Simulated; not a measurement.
Results of r²SCAN-D4 (plane waves, PAW) for CsCl-type TlCl.

The run printed, among other lines:

```
Crystal: 2 atoms, lattice volume = 54.076 Å³
Basis set: ecut = 560 eV, 1647 PW (Γ), exchange–correlation on 90×90×90 points (27 copies of the dense FFT grid, shifted against one another)
Bands: 14, of which v1, the nominal top of the filled ones, is band 10 counted from 1 (9 counted from 0)
Symmetry: 48 space group operations
Space group: Pm-3m (ITA 221), of the structure as read, at distance tolerance 3.8e-5 Å
k-points: 56 of 1000
Functional: x = r2scan, c = r2scan; τ floored in thin density (d = 2e-4 eV/Å³)
SCF iter   1: F=—  HF=-12544.648082 eV  |F-HF|=—  |Δ(HF+E_count)|=         —  Δρ=7.08e-3  dr2=2.11e-2  dr2_τ=3.05e-3
SCF iter   2: F=—  HF=-12544.645840 eV  |F-HF|=—  |Δ(HF+E_count)|=   2.24e-3  Δρ=1.75e-3  dr2=1.36e-3  dr2_τ=6.17e-4
  ...
SCF iter   6: F=—  HF=-12544.645744 eV  |F-HF|=—  |Δ(HF+E_count)|=   5.15e-6  Δρ=2.77e-6  dr2=6.13e-9  dr2_τ=5.88e-10
SCF iter   7: F=-12544.645744 eV  HF=-12544.645744 eV  |F-HF|=2.55e-11  |Δ(HF+E_count)|=  3.46e-10  Δρ=2.75e-7  dr2=1.93e-11  dr2_τ=4.80e-12
WARN: dispersion: an atom stands within reach of a switch of its C6 between two reference coordination numbers of its element …
SCF 1 converged in 7 iterations: F = -12544.645744 eV  dr2 = 1.93e-11
SCF converged after 7 iterations
Free energy (F): -12544.645744 eV
Internal energy: -12544.645744 eV  (E = F + TS)
E sigma→0 (E₀):  -12544.645744 eV
Fermi energy:    6.716682 eV
--- Forces (eV/Å), atoms counted from 1 ---
  atom   1  Tl    -0.00000000    -0.00000000    -0.00000000
  atom   2  Cl     0.00000000    -0.00000000    -0.00000000
--- Stress (GPa, compression-positive) ---
        2.271857       0.000000       0.000000
        0.000000       2.271857       0.000000
        0.000000       0.000000       2.271857
  P = ⅓ Tr σ = 2.2719 GPa (22.719 kbar)
```

**Question.** Write an input file that could have produced this run (the log leaves some choices open).

**Answer.** Several could match; the one computed here: 
Input:
```yaml
crystal:
  lattice:
    - [3.7815321768, 0.0, 0.0]
    - [0.0, 3.7815321768, 0.0]
    - [0.0, 0.0, 3.7815321768]
  atoms:
    - { symbol: Tl, position: [0.0, 0.0, 0.0] }
    - { symbol: Cl, position: [0.5, 0.5, 0.5] }
basis:
  ecutwfc: 560
  ecutrho_ratio: 4
  xc_grid: 3
kpoints:
  mp_grid: { grid: [10, 10, 10] }
hamiltonian:
  xc: r2scan
  dispersion: d4
  pseudopotentials: { kind: paw }
scf:
  occupations: { method: fermi_dirac, width: 0.01 }
  convergence: { dr2_threshold: 0.0000000002 }
output:
  forces: true
  stress: true
  eigenvalues: true
```

The cell is one volume of an energy–volume scan, off the minimum.

The PAW data were made under PBE.

Note: a distance lies near a switch of the dispersion term, which can move the cell.

It cost very roughly 5 core-seconds of CPU time.
